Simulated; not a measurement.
```yaml
crystal:
  periodic: [false, false, false]
  atoms:
    - {symbol: C, position_ang: [1.229041, -0.171666, 0.073973]}
    - {symbol: C, position_ang: [-1.369814, 0.341317, 0.099381]}
    - {symbol: C, position_ang: [-0.041142, -0.626721, 0.285007]}
    - {symbol: C, position_ang: [-0.084359, 0.582193, 0.105008]}
basis:
  gaussian: {orbitals: 6-31G}
total_charge: 1
magnetization: {spin_polarized: false, initial_magnetization: 1}
hamiltonian: {xc: {name: SPW92}, pseudopotentials: {relativity: none}}
output: {forces: true}
```

```sh
$ dft run in.yaml --threads 4 --pin off --events-out ev --progress --plain --max-ram 3916MiB
```

Output, abridged:

```
Functional definition: SPW92
508 factors; integrals over basis functions are off by at most 2.0e-4 eV
mean field evaluation 1: about -4078.4813 eV, gradient 4.3e1 eV
mean field evaluation 2: about -4078.4647 eV, gradient 4.3e1 eV
mean field evaluation 4: about -4080.0910 eV, gradient 3.0e1 eV
mean field evaluation 8: about -4083.8240 eV, gradient 2.9e0 eV
mean field evaluation 16: about -4083.8565 eV, gradient 6.7e-3 eV
mean field evaluation 32: about -4082.9459 eV, gradient 6.8e0 eV
mean field -4083.85649677 eV, -150.0789581190 hartree, gradient 1.4e-5 eV, S^2 0.750000; 6 other end points of the search recorded, 0 dependent functions left out
reference -4083.85650943 eV, -150.0789585842 hartree; 12, 11 occupied and 24, 25 virtual orbitals, 508 factors
Total energy: -4083.85650943 eV, -150.0789585842 hartree
Atom 0 at     1.229041    -0.171666     0.073973 Å, force     1.616697     1.922705    -0.392352 eV/Å
Atom 1 at    -1.369814     0.341317     0.099381 Å, force    -4.844062    -1.854902     0.199901 eV/Å
Atom 2 at    -0.041142    -0.626721     0.285007 Å, force    -3.606670   -13.917251     2.317742 eV/Å
Atom 3 at    -0.084359     0.582193     0.105008 Å, force     6.834035    13.849448    -2.125291 eV/Å
Dipole moment:     0.030388     0.034434     0.043053 e Å
```

Run time 0.5 s (4 threads of Arm Neoverse V1 on a shared host).

With spin_polarized false and unpaired electrons the run is restricted open-shell.

The dipole of an ion depends on the origin.
